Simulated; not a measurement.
Bulk modulus (GPa) of solids drawn from the class of carbides, at two levels: PBE (plane waves, PAW), and PBEsol (plane waves, PAW).

| solid | PBE | PBEsol |
|---|---|---|
| rock-salt ZrC | 222 | ? |
| rock-salt NbC | 300 | 320 |
| rock-salt TiC | 251 | 267 |
| hexagonal WC | 383 | 406 |
| rock-salt TaC | 324 | 344 |
| rock-salt HfC | 234 | 248 |

### Question
Estimate the withheld PBEsol value from the other rows.

### Answer
One way: carry over the typical ratio. The ratios PBEsol / PBE of the other rows, from smallest to largest: 1.060, 1.060, 1.062, 1.064, 1.067; median 1.062. Rock-salt ZrC: 222 × 1.062 = 236 GPa; the run gives 236 GPa. The ratios spread only from 1.060 to 1.067, so such an estimate is a close one among these carbides.

Over all 6 rows PBEsol is the larger in 6.

The program's runs of these crystals have no spin polarisation.

Spin–orbit coupling is left out, also for the solids with elements from indium on (hexagonal WC, rock-salt TaC, rock-salt HfC); its size isn't shown.

Each level is taken at its own relaxed cell. The program's density-functional and Hartree–Fock values are scalar-relativistic unless marked +SOC, with PAW data made under PBE.
